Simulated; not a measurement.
System: rock-salt YN. Method: PBE0 (PAW).

Numerical settings: plane-wave cutoff 500 eV, 8×8×8 k mesh, gaussian smearing 0.02 eV, scalar-relativistic PAW data made under PBE.

Cell (relaxed with r²SCAN):

```xyz
2
Lattice="0.0000 2.4478 2.4478 2.4478 0.0000 2.4478 2.4478 2.4478 0.0000" Properties=species:S:1:pos:R:3 pbc="T T T"
Y      0.0000     0.0000     0.0000
N      2.4478     2.4478     2.4478
```

Predict the band gap.


- band gap = 1.75 eV (on the SCF k mesh)

Note: cell and atoms aren't relaxed at this level (pressure -1.3 GPa).

Spin–orbit coupling is not included.

Static lattice: no zero-point or thermal effects.

Cost on a shared machine: around 40 core-seconds (rough).
